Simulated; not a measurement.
System: C5H7, net charge 0, doublet state. SMILES: [CH2]/C=C\C=C
Structure (B3LYP-D3(BJ)/def2-TZVP minimum search):
```
C
H 1 1.0848
C 1 1.4123 2 117.11
C 3 1.3612 1 127.37 2 -180.00
H 4 1.0808 3 120.78 1 180.00
H 4 1.0818 5 116.76 3 -180.00
H 3 1.0857 4 117.07 5 0.00
C 1 1.4140 2 116.74 3 180.00
C 8 1.3543 1 124.18 2 0.00
H 9 1.0810 8 121.59 1 180.00
H 9 1.0835 10 117.20 8 -180.00
H 8 1.0853 9 118.00 10 0.00
```
Charge 0, spin multiplicity 2.

Wanted: enthalpy of formation at 298 K, in kcal/mol. Conventions: non-relativistic; dispersion terms only where a functional's name holds one; open shells spin-unrestricted; spin-orbit terms left out; frozen cores in correlated levels; 6-31G* and kin with 6d, 5d where marked. First-principles rows: single points at B3LYP-D3(BJ) geometries, with unscaled harmonic terms from B3LYP/6-31G* at its own minima, enthalpies of formation by atomisation with measured atoms. A UHF reference is markedly spin-contaminated in at least one set, which strains HF and MP2.

```
species        coefficient  E at MP2/6-31G*, Eh  E at wB97M-V/def2-TZVPD, Eh  H(298 K) - E, kcal/mol
-------------  -----------  ----------------------------  ------------------------------------  ----------------------
[CH2]/C=C\C=C           +1                    -193.94248                            -194.63343                   67.26
C atom                  -5                     -37.73297                             -37.84643                       -
H atom                  -7                      -0.49823                              -0.49411                       -
```

The atoms take no thermal term, since their enthalpies of formation at 0 K are used: the result is the sum of coefficient times E, plus the molecule's thermal term, plus number times (enthalpy of formation minus H(298) - H(0)) over the atoms. Measured values of the atoms (G2/97 table in ASE), kcal/mol:

```csv
atom,number,enthalpy of formation of the gas at 0 K,H(298) - H(0) of the element's standard state
C,5,169.98,0.25
H,7,51.63,1.01
```

 1 Eh = 627.5095 kcal/mol.

### Question
Compute it at each level from the table.

### Answer

- MP2/6-31G*: the sum of coefficient times E is -1.79002 Eh, or -1123.25 kcal/mol; the thermal terms add 67.26; the atoms' measured terms add 1202.99. Result: 147.0 kcal/mol.
- wB97M-V/def2-TZVPD: the sum of coefficient times E is -1.94251 Eh, or -1218.94 kcal/mol; the thermal terms add 67.26; the atoms' measured terms add 1202.99. Result: 51.3 kcal/mol.
